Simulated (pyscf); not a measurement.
Elimination: H₃C–CH₂–Mg–CH₂–CH₃ (SMILES C[CH2][Mg][CH2]C) -> H₃C–CH₂–MgH (SMILES C[CH2][MgH]) + H₂C=CH₂ (SMILES C=C)

Gas phase, singlet surface, charge 0. Bonds broken: Mg1–C2, C3–H8. Bonds formed: Mg1–H8. PySCF, gas phase, ωB97X-D3(BJ)/def2-SVP geometries.

Transition state (Å):

```xyz
15

Mg    -0.1054     0.2713     0.1197
C     -0.9565    -1.2091     1.6148
C      0.4206    -1.3643     1.8073
C     -0.9369     1.6100    -1.2708
C     -2.4732     1.6098    -1.3293
H     -1.5078    -1.9381     1.0104
H     -1.5396    -0.6015     2.3158
H      1.4328    -0.3664     0.8104
H      0.9460    -2.2324     1.3982
H      0.9148    -0.9224     2.6776
H     -0.5721     2.6297    -1.0437
H     -0.5251     1.3831    -2.2725
H     -2.8758     0.6173    -1.5972
H     -2.8763     2.3252    -2.0703
H     -2.9231     1.8754    -0.3567
```

One imaginary mode, 826i cm⁻¹; descent along it reached the two sides named, in the forms told below.

```tsv
bond	change	reactant side (Å)	saddle	product side
Mg1–C2	breaks	2.103	2.270	2.8
C3–H8	breaks	1.106	1.736	3.2
Mg1–H8	forms	3.0	1.803	1.716
```

Electronic energies relative to the reactant's lowest minimum found (kJ/mol):

```tsv
level	barrier	reaction energy	reverse barrier
ωB97X-D3(BJ)/def2-TZVP	153.7	+120.9	32.8
PBE/def2-TZVP	133.1	+114.9	18.2
r²SCAN/def2-TZVP	131.0	+116.4	14.6
B3LYP-D3(BJ)/def2-TZVP	141.4	+105.8	35.7
PBE0-D3(BJ)/def2-TZVP	145.9	+126.8	19.1
M06-2X/def2-TZVP	149.4	+121.3	28.1
ωB97M-D3(BJ)/def2-TZVP	152.6	+109.7	42.9
HF/def2-TZVP	170.2	+75.4	94.8
```

With ωB97M-D3(BJ)/def2-TZVP energies and thermal terms (ideal gas, 1 atm, RRHO with modes under 100 cm⁻¹ raised to 100, one conformer, R ln 2 for chiral ones without a mode under 150 cm⁻¹), in kJ/mol:

```tsv
T (K)	ΔH‡	ΔG‡	ΔH	ΔG
298	136.9	138.6	+91.2	+46.8
600	136.8	140.3	+89.6	+2.3
900	136.6	142.1	+86.9	-40.8
1200	135.8	144.1	+83.5	-82.9
```

On the reactant side the descent stops with C3–H8 still nearly eclipsing Mg1–C2, a geometry near the top of the methyl rotation rather than a separate stable conformer, 10.3 kJ/mol over the lowest minimum found and 143.5 kJ/mol under the saddle at ωB97X-D3(BJ). On the product side the descent ends in a bound adduct (not fully relaxed), 38.1 kJ/mol under the separated species and 70.9 kJ/mol under the saddle at ωB97X-D3(BJ)/def2-TZVP. At the saddle there is also a short C–Mg contact that neither side keeps. This is the saddle that the search found; another between the same sides may lie lower.
